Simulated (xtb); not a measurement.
# doublet C4H5Cl+ at GFN-FF

Aim: the solvation energy at fixed shape (ALPB, dmf) of doublet C4H5Cl+ at GFN-FF, from 2 runs. 

Program for the calculation: xtb 6.7.1.

2 further runs of the same task are left out: 2 set aside as unsound or not needed.

## (1) The molecule

C4H5Cl+ has 10 atoms, charge +1, and is taken as a doublet. SMILES of the parent species: `CC1=C(Cl)C1`. Geometry: optimised at GFN2-xTB.

Bond lengths: C1–C2 1.465 Å, C2–C3 1.300 Å, C3–Cl4 1.683 Å, C2–C5 1.519 Å, C3–C5 1.497 Å, C1–H6 1.090 Å, C1–H7 1.090 Å, C1–H8 1.088 Å, C5–H9 1.085 Å, C5–H10 1.085 Å. Some angles: C1–C2–C3 153.1°, C1–C2–C5 143.3°, C3–C2–C5 63.6°, C2–C3–Cl4 151.3°, C2–C3–C5 65.4°, Cl4–C3–C5 143.3°, C2–C5–C3 51.0°, C2–C1–H6 110.0°, C2–C1–H7 110.0°, C2–C1–H8 110.5°.

## (2) Energy and gradient at GFN-FF

The input, xcontrol:

```
$chrg 1
$spin 1
$end
```

The input, geo.gen:

```
10 C
 C Cl H
   1  1     -1.16028700     -0.85634500      0.46922700
   2  1     -0.09074000     -0.02403700     -0.08742700
   3  1      0.45916500      0.67709300     -1.03364000
   4  2      0.45536900      1.31697400     -2.59041300
   5  1      1.25685400      0.60145300      0.23051400
   6  3     -1.58425800     -0.37678500      1.35179600
   7  3     -0.75956500     -1.82298400      0.77459600
   8  3     -1.94639800     -1.00997200     -0.26688200
   9  3      1.30840600      1.46481000      0.88529500
  10  3      2.14445300     -0.02150700      0.26993300
```

Run with:

```
$ xtb --cma --gfnff --input xcontrol --grad -P 1 -- geo.gen > out.txt 2> xtb.err
```

The program printed:

```text
* xtb version 6.7.1
[...]
         ::                     SUMMARY                     ::
         :::::::::::::::::::::::::::::::::::::::::::::::::::::
         :: total energy              -0.298889748457 Eh    ::
         :: gradient norm              0.042541985704 Eh/a0 ::
         ::.................................................::
         :: bond energy               -1.817335522949 Eh    ::
         :: angle energy               0.075154244766 Eh    ::
         :: torsion energy             0.010371134840 Eh    ::
         :: repulsion energy           0.068559182025 Eh    ::
         :: electrostat energy         1.368461986038 Eh    ::
         :: dispersion energy         -0.004188670469 Eh    ::
         :: HB energy                  0.000000000000 Eh    ::
         :: XB energy                  0.000000000000 Eh    ::
         :: bonded atm energy          0.000087897292 Eh    ::
         :: external energy            0.000000000000 Eh    ::
         :: add. restraining           0.000000000000 Eh    ::
         :: total charge               1.000000000000 e     ::
[...]
molecular dipole:
                 x           y           z       tot (Debye)
 q only:        1.695       0.029       0.000       4.308
           -------------------------------------------------
          | TOTAL ENERGY               -0.298889748457 Eh   |
          | GRADIENT NORM               0.042541985704 Eh/α |
           -------------------------------------------------
########################################################################
[WARNING] Runtime exception occurred
-1- gfnff_setup: Could not read topology file.
########################################################################
[...]
```

Standard error:

```text
normal termination of xtb
```

Wall time 0.017 s (1 thread of Intel Xeon 6975P-C (Granite Rapids), shared host).

## (3) Energy and forces at GFN-FF (ALPB dmf)

The input, xtb.inp:

```
$chrg 1
$spin 1
$end
```

geo.gen is that of step 2.

Run with:

```
$ xtb geo.gen -I xtb.inp --gfnff --alpb dmf --grad --cma | tee geo.out
```

The program printed:

```text
* xtb version 6.7.1
[...]
      * Solvation model:               ALPB
        Solvent                        dmf
[...]
        Solvent mass                       7.3100E+01 g/mol
[...]
         ::                     SUMMARY                     ::
         :::::::::::::::::::::::::::::::::::::::::::::::::::::
         :: total energy              -0.374367726437 Eh    ::
         :: total w/o Gsolv           -0.297568638398 Eh    ::
         :: total w/o Gsasa/hb        -0.361822482629 Eh    ::
         :: gradient norm              0.041377795502 Eh/a0 ::
         ::.................................................::
         :: bond energy               -1.817335522949 Eh    ::
         :: angle energy               0.075154244766 Eh    ::
         :: torsion energy             0.010371134840 Eh    ::
         :: repulsion energy           0.068559182025 Eh    ::
         :: electrostat energy         1.369783096098 Eh    ::
         :: dispersion energy         -0.004188670469 Eh    ::
         :: HB energy                  0.000000000000 Eh    ::
         :: XB energy                  0.000000000000 Eh    ::
         :: bonded atm energy          0.000087897292 Eh    ::
         :: external energy            0.000000000000 Eh    ::
[...]
molecular dipole:
                 x           y           z       tot (Debye)
 q only:        1.233       0.007       0.000       3.134
           -------------------------------------------------
          | TOTAL ENERGY               -0.374367726437 Eh   |
          | GRADIENT NORM               0.041377795502 Eh/α |
           -------------------------------------------------
########################################################################
[WARNING] Runtime exception occurred
-1- gfnff_setup: Could not read topology file.
########################################################################
[...]
```

Standard error:

```text
normal termination of xtb
```

Run time: 0.017 s. Hardware: 1 thread of Intel Xeon 6975P-C (Granite Rapids), shared host.

## (4) Outcome

At GFN-FF:

| quantity | value |
| --- | --- |
| gas phase: steric energy (arbitrary zero) | -0.29889 Eh |
| gas phase: dispersion energy | -11.00 kJ/mol |
| gas phase: largest force on an atom | 1.233 eV/Å |
| ALPB, dmf: steric energy (arbitrary zero) | -0.37437 Eh |
| ALPB, dmf: dispersion energy | -11.00 kJ/mol |
| ALPB, dmf: solvent term in the energy | -201.6 kJ/mol |
| ALPB, dmf: largest force on an atom | 1.195 eV/Å |
| energy change from gas to solvent at fixed shape | -2.054 eV |

**Reading.** The solvent model (ALPB, dmf) lowers the energy by 2.05 eV (−47 kcal/mol) at the same shape.
